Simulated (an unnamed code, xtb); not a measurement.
Ranking isomers of C4H10O2

9 gas-phase structures of C4H10O2, found in a search over its isomers (lower ones may exist). Each was relaxed with GFN2-xTB; where two conformers were screened, the lower at r2SCAN-D4/def2-SVP is listed:

A. `CCCC(O)O`, a singlet
B. `CC(C)C(O)O`, a singlet
C. `CC[C@H](O)OC`, a singlet
D. `COC(C)(C)O`, a singlet
E. `CC(C)(O)CO`, a singlet
F. `CCO[C@H](C)O`, a singlet
G. `CC(C)OCO`, a singlet
H. `C[C@H](O)[C@H](C)O`, a singlet
I. `CCC(C)(O)O`, a singlet

Problem. Which do you expect lowest at r2SCAN-D4/def2-SVP, and how would the others follow?

Solution. Calculated order at r2SCAN-D4/def2-SVP: I (0.0), B (3.5), A (5.3), E (8.9), H (9.4), D (9.9), F (10.2), C (13.0), G (13.3) kcal/mol. Less than 1 kcal/mol parts E and H; H and D; D and F; C and G, so the order within those pairs means little.

Energies above the lowest of each column, in kcal/mol; the last columns are at PBE-D3(BJ)/def2-SVP geometries and were run for some of them only (a dash: not run or not comparable):

| structure | GFN2-xTB | HF/STO-3G | r2SCAN-D4/def2-SVP | PBE-D3(BJ)/def2-SVP | CCSD(T)/def2-SVP + ΔMP2/def2-TZVPP |
| --- | --- | --- | --- | --- | --- |
| I | 0.0 | 1.3 | 0.0 | 0.0 | 0.0 |
| B | 2.1 | 4.8 | 3.5 | 3.0 | 3.3 |
| A | 3.1 | 4.1 | 5.3 | 4.2 | – |
| E | 7.3 | 9.2 | 8.9 | – | – |
| H | 7.7 | 9.5 | 9.4 | – | – |
| D | 3.3 | 0.3 | 9.9 | – | – |
| F | 4.4 | 0.0 | 10.2 | – | – |
| C | 5.6 | 2.0 | 13.0 | – | – |
| G | 6.2 | 3.4 | 13.3 | – | – |

CCSD(T)/def2-SVP + ΔMP2/def2-TZVPP puts I lowest of those it was run on; HF/STO-3G picks F. Some further structures that were screened fall inside this span and aren't listed. Flexible structures stand in one conformer each, not always the lowest. Frequencies (PBE-D3(BJ)/def2-SVP) were run for B, I alone. ΔMP2 is the change of the MP2 energy from the smaller to the larger basis.

Over these structures GFN2-xTB departs from r2SCAN-D4/def2-SVP by 2.6 kcal/mol on average once a common shift is removed. The r2SCAN-D4/def2-SVP energy: about 2.9 s on a shared host (unnamed code).

Hardware for the timed runs behind this: 2 threads of Arm Neoverse V2. The machines were shared with other jobs. The unnamed code was a development build.
